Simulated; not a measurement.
## 1T (CdI2-type) TiSe2 (undistorted form, which takes a superstructure on cooling)

Calculation: r²SCAN+rVV10 (plane waves, PAW).

Cell: relaxed at this level.

```
Property                        Result
-------------------------  -----------
interlayer binding energy  21.6 meV/Å²
layer repeat distance          6.078 Å
gap between the layers         3.034 Å
```

Computed values are for the static lattice.
